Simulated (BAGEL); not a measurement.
# A workflow on CH3NO (formaldoxime)

Aim: the energy (HF/ANO-RCC-VDZP), then energy and gradient (CASPT2(2,2)/ANO-RCC-VDZP) of CH3NO (formaldoxime). 

Program for the calculation: BAGEL 1.2.2.

## (1) The molecule

CH3NO has 6 atoms, charge 0, and is taken as a singlet. SMILES: `C=NO`. The shape is that of a PBE0-D4/def2-TZVP optimisation.

Bond lengths: C1–N2 1.263 Å, N2–O3 1.378 Å, C1–H4 1.083 Å, C1–H5 1.089 Å, O3–H6 0.961 Å. Angles: C1–N2–O3 112.0°, N2–C1–H4 116.5°, N2–C1–H5 122.7°, N2–O3–H6 103.2°, H4–C1–H5 120.7°.

## (2) A single-point energy at HF/ANO-RCC-VDZP (DKH2, density fitting with svp-jkfit) (run 1)

The input, job.json:

```json
{ "bagel" : [

{
  "title" : "molecule",
  "basis" : "ano-rcc-vdzp.json",
  "df_basis" : "svp-jkfit",
  "angstrom" : "false",
  "dkh" : "true",
  "geometry" : [
    { "atom" : "C", "xyz" : [    -1.21218372,     0.51978807,    -1.00060998 ] },
    { "atom" : "N", "xyz" : [    -0.11408277,    -1.11191485,     0.35141347 ] },
    { "atom" : "O", "xyz" : [     2.06375100,    -0.17787992,     1.43212894 ] },
    { "atom" : "H", "xyz" : [    -2.94383425,    -0.06939074,    -1.91880901 ] },
    { "atom" : "H", "xyz" : [    -0.48499821,     2.42869491,    -1.25281283 ] },
    { "atom" : "H", "xyz" : [     2.69132905,    -1.58931636,     2.38867051 ] }
  ]
},

{
  "title" : "hf"
},

{
  "title" : "print",
  "file" : "orbitals.molden",
  "orbitals" : "true"
}

]}
```

The basis set ANO-RCC-VDZP is read from a file made from the Basis Set Exchange's data (not shown).

Run with:

```sh
BAGEL_NUM_THREADS=1 BAGEL job.json > job.out
```

Log:

```text
* using 1 threads per process

  ===============================================================
  ===============================================================

  *** Geometry ***

  { "atom" : "C", "xyz" : [     -1.212184,      0.519788,     -1.000610 ] },
  { "atom" : "N", "xyz" : [     -0.114083,     -1.111915,      0.351413 ] },
  { "atom" : "O", "xyz" : [      2.063751,     -0.177880,      1.432129 ] },
  { "atom" : "H", "xyz" : [     -2.943834,     -0.069391,     -1.918809 ] },
  { "atom" : "H", "xyz" : [     -0.484998,      2.428695,     -1.252813 ] },
  { "atom" : "H", "xyz" : [      2.691329,     -1.589316,      2.388671 ] },

  Number of auxiliary basis functions:      283

  Since a DF basis is specified, we compute 2- and 3-index integrals:
    o Being stored without compression. Storage requirement is 0.007 GB

  Number of basis functions:       57
  Number of electrons      :       24

    * METHOD: MOLECULE                             0.14

  *** RHF ***

  === Nuclear Repulsion ===
    71.3377562305

      * DIIS with orbital gradients will be used.

  === RHF iteration (ano-rcc-vdzp.json) ===
      0       -168.82132998          0.02775280           0.01
      1       -168.93143191          0.01976930           0.01
      2       -169.00129570          0.00253663           0.01
      3       -169.00348990          0.00085996           0.01
      4       -169.00372936          0.00021618           0.01
      5       -169.00376565          0.00007600           0.01
      6       -169.00376941          0.00002800           0.01
      7       -169.00376972          0.00001047           0.01
      8       -169.00376978          0.00000396           0.01
      9       -169.00376978          0.00000092           0.01
     10       -169.00376978          0.00000032           0.01
     11       -169.00376978          0.00000013           0.01
     12       -169.00376978          0.00000004           0.01
     13       -169.00376978          0.00000002           0.01
     14       -169.00376978          0.00000001           0.01
    * SCF iteration converged.

    * Permanent dipole moment:
           (    0.174830,    -0.099313,     0.153656) a.u.

    * METHOD: HF                                   0.44

    * METHOD: PRINT                                0.01

  ===============================================================
```

Run time: 0.8 s. Hardware: 1 thread of Intel Xeon Platinum 8488C (Sapphire Rapids), shared host.

## (3) Energy and forces at CASPT2(2,2)/ANO-RCC-VDZP (DKH2, density fitting with svp-jkfit, 2 states averaged) (run 2)

job.json, as its differences from that of step 2:

```diff
@@ -6,4 +6,3 @@
   "df_basis" : "svp-jkfit",
-  "angstrom" : "false",
-  "dkh" : "true",
+  "dkh" : true,
   "geometry" : [
@@ -18,10 +17,27 @@
 
-{
-  "title" : "hf"
-},
+{ "title" : "hf" },
 
 {
-  "title" : "print",
-  "file" : "orbitals.molden",
-  "orbitals" : "true"
+  "title" : "force",
+  "target" : 0,
+  "method" : [
+    {
+      "title" : "caspt2",
+      "smith" : {
+        "method" : "caspt2",
+        "ms" : true,
+        "xms" : true,
+        "sssr" : true,
+        "shift" : 0.2,
+        "shift_imag" : true,
+        "ncore" : 3
+      },
+      "nstate" : 2,
+      "nact" : 2,
+      "nclosed" : 11,
+      "active" : [12, 15],
+      "maxiter" : 200,
+      "natocc" : true
+    }
+  ]
 }
```

The basis set ANO-RCC-VDZP is read from a file made from the Basis Set Exchange's data (not shown).

Run with:

```sh
BAGEL_NUM_THREADS=1 BAGEL job.json > job.out
```

Log:

```text
* using 1 threads per process

  ===============================================================
  ===============================================================

  *** Geometry ***

  { "atom" : "C", "xyz" : [     -1.212184,      0.519788,     -1.000610 ] },
  { "atom" : "N", "xyz" : [     -0.114083,     -1.111915,      0.351413 ] },
  { "atom" : "O", "xyz" : [      2.063751,     -0.177880,      1.432129 ] },
  { "atom" : "H", "xyz" : [     -2.943834,     -0.069391,     -1.918809 ] },
  { "atom" : "H", "xyz" : [     -0.484998,      2.428695,     -1.252813 ] },
  { "atom" : "H", "xyz" : [      2.691329,     -1.589316,      2.388671 ] },

  Number of auxiliary basis functions:      283

  Since a DF basis is specified, we compute 2- and 3-index integrals:
    o Being stored without compression. Storage requirement is 0.007 GB

  Number of basis functions:       57
  Number of electrons      :       24

    * METHOD: MOLECULE                             0.14

  *** RHF ***

  === Nuclear Repulsion ===
    71.3377562305

      * DIIS with orbital gradients will be used.

  === RHF iteration (ano-rcc-vdzp.json) ===
      0       -168.82132998          0.02775280           0.01
      1       -168.93143191          0.01976930           0.01
      2       -169.00129570          0.00253663           0.01
[... 11 lines of this table left out ...]
     14       -169.00376978          0.00000001           0.01
    * SCF iteration converged.

    * Permanent dipole moment:
           (    0.174830,    -0.099313,     0.153656) a.u.

    * METHOD: HF                                   0.44

  The gradients will be computed analytically.
  ---------------------------
      CASSCF calculation
  ---------------------------

    ==== Active orbitals : =====
         Orbital 12
         Orbital 15
    ============================

[... 14 lines left out ...]
    * Second-order optimization converged. *
[... 12 lines left out ...]
     * ci vector, state   0, <S^2> = 0.0000
[... 4 lines left out ...]
     * ci vector, state   1, <S^2> = 0.0000
[... 34 lines left out ...]
    * Zeroth order energy : state  0       -0.7375143664
    * Zeroth order energy : state  1       -0.2716837367
[... 4 lines left out ...]
       #      aibj      arbs      arbi      airj      risj      airs      arst      rist         Etot      error   time
[... 10 lines left out ...]
    * CASPT2 energy : state  0     -169.5135720448
[... 1 line left out ...]
        reference weight              0.8437640874
[... 1 line left out ...]
    * CASPT2 energy : state  1     -169.2709409467
[... 1 line left out ...]
        reference weight              0.8144272658
[... 13 lines left out ...]
    * MS-CASPT2 energy : state  0     -169.5212603452
    * MS-CASPT2 energy : state  1     -169.2632526463
[... 2 lines left out ...]
       #      aibj      arbs      arbi      airj      risj      airs      arst      rist         Etot      error   time
[... 2 lines left out ...]
       0  -0.00003  -0.00015  -0.00230  -0.00157  -0.00007  -0.00158  -0.00022  -0.00003   -0.0059308  0.0001834   0.03
       1  -0.00003  -0.00015  -0.00230  -0.00157  -0.00007  -0.00158  -0.00022  -0.00003   -0.0059392  0.0000111   0.02
       2  -0.00003  -0.00015  -0.00230  -0.00157  -0.00007  -0.00158  -0.00022  -0.00003   -0.0059392  0.0000007   0.02
[... 8 lines of this table left out ...]
       5  -0.00000  -0.00039  -0.00305  -0.00160  -0.00038  -0.00157  -0.00028  -0.00036   -0.0076258  0.0000000   0.03

      ------------------------------------------------------------------------------------------------------------------

               o dshift arbs                                 0.00
               o dshift arbi                                 0.00
               o dshift airj                                 0.00
               o dshift risj                                 0.00
               o dshift airs                                 0.00
               o dshift arst                                 0.00
               o dshift rist                                 0.00
               o dshift aibj                                 0.00
    * CASPT2 energy:  -169.521260345207
    * Permanent dipole moment: CASPT2 unrelaxed
           (    0.046097,    -0.070489,     0.057526) a.u.

  === CASSCF Z-vector iteration ===

         0      0.0009689411     0.0164425224      0.02
         1      0.0003136369     0.0019329248      0.02
         2      0.0001267118     0.0005599090      0.02
[... 16 lines of this table left out ...]
        19      0.0000000050     0.0000000027      0.02
    * Permanent dipole moment: CASPT2 relaxed
           (    0.025282,    -0.027354,     0.026913) a.u.

  * Nuclear energy gradient

    o Atom   0
        x          0.0133929013
        y         -0.0217510982
        z          0.0172125709
    o Atom   1
        x          0.0074358325
        y          0.0354232634
        z         -0.0087155313
    o Atom   2
        x         -0.0167674829
        y         -0.0252823353
        z         -0.0013564691
    o Atom   3
        x          0.0003934757
        y          0.0001708644
        z          0.0002079739
    o Atom   4
        x         -0.0008739212
        y         -0.0015063762
        z         -0.0000140872
    o Atom   5
        x         -0.0035808054
        y          0.0129456819
        z         -0.0073344572

    * METHOD: FORCE                                5.54

  ===============================================================
```

It took 6.6 s on 1 thread of Intel Xeon Platinum 8488C (Sapphire Rapids), shared host.

## (4) Outcome

| quantity | value |
| --- | --- |
| run 1, HF/ANO-RCC-VDZP: total energy | -169.00377 Eh |
| run 1, HF/ANO-RCC-VDZP: dipole moment | 0.64 D |
| run 1, HF/ANO-RCC-VDZP: HOMO energy | -11.04 eV |
| run 1, HF/ANO-RCC-VDZP: LUMO energy | 2.65 eV |
| run 1, HF/ANO-RCC-VDZP: HOMO–LUMO gap | 13.69 eV |
| run 2, CASPT2(2,2)/ANO-RCC-VDZP: energy of the lowest of 2 roots | -169.52126 Eh |
| run 2, CASPT2(2,2)/ANO-RCC-VDZP: dipole moment (lowest root) | 0.12 D |
| run 2, CASPT2(2,2)/ANO-RCC-VDZP: largest force on an atom | 1.914 eV/Å |
| run 2, CASPT2(2,2)/ANO-RCC-VDZP: lowest excitation energy within this active space | 7.02 eV |

**Reading.** The largest force (run 2, CASPT2(2,2)/ANO-RCC-VDZP) is 1.91 eV/Å: the shape isn't a stationary point for this species at this level.
